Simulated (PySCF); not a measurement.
Molecule: `PBCl`, BClH$_{3}$P.

Atoms are numbered as in `[PH2:1][BH:2][Cl:3]` (H(Xn): hydrogen on atom n).

Spin–spin couplings on one PBE0-D3(BJ)/def2-SVP geometry, PySCF, gas phase, non-relativistic, equivalent pairs averaged; isotopes ³¹P, ¹H, ¹¹B; basis pcJ-1.

How do the couplings (Hz) change with the functional? Times are CPU seconds on shared hosts with different chips, so compare them loosely.

Answers


```tsv
functional	functions	¹J(P1,H(P1))	¹J(B2,H(B2))	¹J(P1,B2)	²J(P1,H(B2))	²J(H(P1),H(P1))	²J(B2,H(P1))	³J(H(P1),H(B2))	core-s
HF	119	310.0	184.5	128.1	20.0	-15.6	-10.2	4.0	4.1
LDA	119	192.0	135.9	5.0	27.0	-1.0	-1.6	3.6	4.4
PBE	119	199.3	160.6	28.8	26.7	-3.6	-2.4	3.9	7.1
KT2	119	246.1	171.4	20.9	29.0	-5.5	-3.6	4.5	7.3
B3LYP	119	234.4	170.3	46.1	30.9	-3.2	-2.6	4.5	5.9
PBE0	119	216.9	162.1	44.8	24.8	-5.3	-3.6	3.8	7.4
B97-2	119	246.0	163.3	76.1	27.8	-4.7	-1.9	3.9	7
BHandHLYP	119	262.0	177.1	70.3	30.0	-5.1	-4.0	4.7	7.8
CAM-B3LYP	119	222.8	166.3	42.5	30.4	-3.2	-3.0	4.6	9.5
```

Hardware for the timed runs behind this: one thread of Arm Neoverse V1 (where recorded). Some machines were shared with other jobs.
